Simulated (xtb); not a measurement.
C2H5O, charge -1, singlet, at a GFN2-xTB geometry of the parent state (a state made from the parent by changing its charge); GFN1-xTB (xtb 6.7.1).

Input for xtb:
```
$ xtb mol.xyz --gfn 1 --chrg -1 --uhf 0 --json

# file mol.xyz
8

C      1.19309028    -0.36928823    -0.01550432
C     -0.00932706     0.48045677    -0.15550838
O     -1.20582994    -0.08620026     0.22487613
H     -1.93007401     0.51802160     0.03896304
H     -0.03898534     1.28106100    -0.87783908
H      2.07699739     0.24879310     0.13478836
H      1.06534748    -1.03511733     0.83459159
H      1.37077470    -0.99016743    -0.90343665
```

The log (banner, timings and long lists left out):

```
   ID    Z sym.   atoms
    1    6 C      1, 2
    2    8 O      3
    3    1 H      4-8

           -------------------------------------------------
          |                Calculation Setup                |
           -------------------------------------------------

           -------------------------------------------------
          |                 G F N 1 - x T B                 |
           -------------------------------------------------

          ...................................................
          :                      SETUP                      :
          :.................................................:
          :  # basis functions                  22          :
          :  # atomic orbitals                  22          :
          :  # shells                           16          :
          :  # electrons                        20          :
          :  # halogen bonds                     0          :
          :  max. iterations                   250          :
          :  Hamiltonian                  GFN1-xTB          :
          :  restarted?                      false          :
          :  GBSA solvation                  false          :
          :  PC potential                    false          :
          :  electronic temp.          300.0000000     K    :
          :  accuracy                    1.0000000          :
          :  -> integral cutoff          0.2500000E+02      :
          :  -> integral neglect         0.1000000E-07      :
          :  -> SCF convergence          0.1000000E-05 Eh   :
          :  -> wf. convergence          0.2000000E-04 e    :
          :  Broyden damping             0.4000000          :
          :  net charge                         -1          :
          :  unpaired electrons                  0          :
          ...................................................

 iter      E             dE          RMSdq      gap      omega  full diag
   1    -11.7914798 -0.117915E+02  0.861E+00    2.84       0.0  T
   2    -11.7990789 -0.759911E-02  0.515E+00    2.56       1.0  T
   3    -11.7995695 -0.490601E-03  0.561E-01    2.42       1.0  T
   4    -11.8002016 -0.632066E-03  0.259E-01    2.58       1.0  T
   5    -11.8003958 -0.194235E-03  0.181E-02    2.52       2.0  T
   6    -11.8003966 -0.818552E-06  0.865E-03    2.51       4.1  T
   7    -11.8003969 -0.245234E-06  0.455E-04    2.51      77.6  T
   8    -11.8003969 -0.895955E-09  0.638E-05    2.51     554.2  T
   9    -11.8003969 -0.225775E-11  0.125E-05    2.51    2828.8  T

   *** convergence criteria satisfied after 9 iterations ***

         :::::::::::::::::::::::::::::::::::::::::::::::::::::
         ::                     SUMMARY                     ::
         :::::::::::::::::::::::::::::::::::::::::::::::::::::
         :: total energy             -11.688154581974 Eh    ::
         :: gradient norm              0.174268419640 Eh/a0 ::
         :: HOMO-LUMO gap              2.513659867778 eV    ::
         ::.................................................::
         :: SCC energy               -11.800396885477 Eh    ::
         :: -> electrostatic           0.190673192383 Eh    ::
         :: repulsion energy           0.113740078426 Eh    ::
         :: dispersion energy         -0.001497774923 Eh    ::
         :: halogen bond corr.         0.000000000000 Eh    ::
         :: add. restraining           0.000000000000 Eh    ::
         :: total charge              -1.000000000000 e     ::
         :::::::::::::::::::::::::::::::::::::::::::::::::::::

           -------------------------------------------------
          |                Property Printout                |
           -------------------------------------------------

    * Orbital Energies and Occupations

         #    Occupation            Energy/Eh            Energy/eV
      -------------------------------------------------------------
         1        2.0000           -0.4885264             -13.2935
         2        2.0000           -0.3827929             -10.4163
         3        2.0000           -0.3491452              -9.5007
         4        2.0000           -0.3067301              -8.3466
         5        2.0000           -0.2773520              -7.5471
         6        2.0000           -0.2680097              -7.2929
         7        2.0000           -0.2449937              -6.6666
         8        2.0000           -0.2359451              -6.4204
         9        2.0000           -0.1918460              -5.2204
        10        2.0000            0.0149743               0.4075 (HOMO)
        11                          0.1073496               2.9211 (LUMO)
        12                          0.1301018               3.5402
        13                          0.1667937               4.5387
        14                          0.1720982               4.6830
        15                          0.2035869               5.5399
        16                          0.4446925              12.1007
        17                          0.4807716              13.0825
        18                          0.5054267              13.7534
        19                          0.5574272              15.1684
        20                          0.6374935              17.3471
        21                          0.6876942              18.7131
        22                          0.7352639              20.0075
      -------------------------------------------------------------
                  HL-Gap            0.0923753 Eh            2.5137 eV
             Fermi-level            0.0611619 Eh            1.6643 eV

  Mulliken/CM5 charges         n(s)   n(p)   n(d)
     1C    -0.03777 -0.18187   0.980  3.058  0.000
     2C    -0.29632 -0.33837   0.899  3.397  0.000
     3O    -0.61111 -0.81843   1.678  4.933  0.000
     4H     0.24589  0.41863   0.754  0.000  0.000
     5H    -0.10379 -0.04209   1.104  0.000  0.000
     6H    -0.07882 -0.02667   1.079  0.000  0.000
     7H    -0.04277  0.01258   1.043  0.000  0.000
     8H    -0.07529 -0.02378   1.075  0.000  0.000

Wiberg/Mayer (AO) data.
largest (>0.10) Wiberg bond orders for each atom

 ---------------------------------------------------------------------------
     #   Z sym  total        # sym  WBO       # sym  WBO       # sym  WBO
 ---------------------------------------------------------------------------
     1   6 C    3.968 --     2 C    1.017     6 H    0.987     7 H    0.986
                             8 H    0.964
     2   6 C    2.992 --     1 C    1.017     5 H    0.972     3 O    0.877
     3   8 O    1.844 --     4 H    0.934     2 C    0.877
     4   1 H    0.975 --     3 O    0.934
     5   1 H    1.004 --     2 C    0.972
     6   1 H    1.062 --     1 C    0.987
     7   1 H    1.037 --     1 C    0.986
     8   1 H    1.020 --     1 C    0.964
 ---------------------------------------------------------------------------

Topologies differ in total number of bonds
Writing topology from bond orders to xtbtopo.mol

 dipole moment from electron density (au)
     X       Y       Z
  -0.2484  -0.0108  -0.2925  total (Debye):    0.976

           -------------------------------------------------
          | TOTAL ENERGY              -11.688154581974 Eh   |
          | GRADIENT NORM               0.174268419640 Eh/α |
          | HOMO-LUMO GAP               2.513659867778 eV   |
           -------------------------------------------------

normal termination of xtb
```
